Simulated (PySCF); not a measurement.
Donors bound to B(CH3)3. All species are isolated molecules in the gas phase. One relaxed conformer stands for each flexible species; it need not be the lowest. Strings in code marks are SMILES.

The four lowest singlet excitations (Tamm–Dancoff). Level of theory: M06-2X/def2-TZVP // B3LYP-D3(BJ)/def2-SVP (PySCF 2.14.0). Excitations are Tamm–Dancoff values on a coarser integration grid. The basis has no diffuse functions, so Rydberg states are missing or too high.

| state | energy (eV) | wavelength (nm) | oscillator strength |
|---|---|---|---|
| S1 | 7.16 | 173 | 0.000 |
| S2 | 8.39 | 148 | 0.000 |
| S3 | 8.39 | 148 | 0.000 |
| S4 | 9.22 | 134 | 0.021 |

Problem. Which member gives these states?
A) `C#N`
B) [B(CH3)3(pyridine)]
C) `CB(C)C`
D) [B(CH3)3(S(CH3)2)]

Solution. A, `C#N`
